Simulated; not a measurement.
The input, for the program:

```yaml
crystal:
  periodic: [false, false, false]
  atoms:
    - {symbol: B, position_ang: [0.000000, 0.000000, 1.909700]}
    - {symbol: Si, position_ang: [0.000000, 0.000000, 0.048400]}
    - {symbol: P, position_ang: [0.000000, 0.000000, -1.958100]}
basis:
  gaussian: {orbitals: "6-31G*"}
magnetization: {spin_polarized: false, initial_magnetization: 2}
correlation: {method: mp2, frozen_orbitals: {B: 9}}
scf: {omitted_lower_state_checks: [cluster_reference]}
```

```sh
$ dft run in.yaml --threads 1 --pin off --events-out ev --progress --plain --max-ram 2393MiB
```

(1) How does this run end?

## Answers

(1) Refused. The input was made wrong on purpose (wrong frozen-orbital counts), so the run isn't a sound calculation of what was asked.
```
these checks for a lower state are left out or cut short: cluster_reference
Error: "frozen_orbitals" has no count for Si
```

Time and hardware: the MP2/6-31G* run behind this (3 atoms in its input) lasted 0.03 s of wall time on one thread of Arm Neoverse V1. The host was shared with other jobs. The program was a development build.
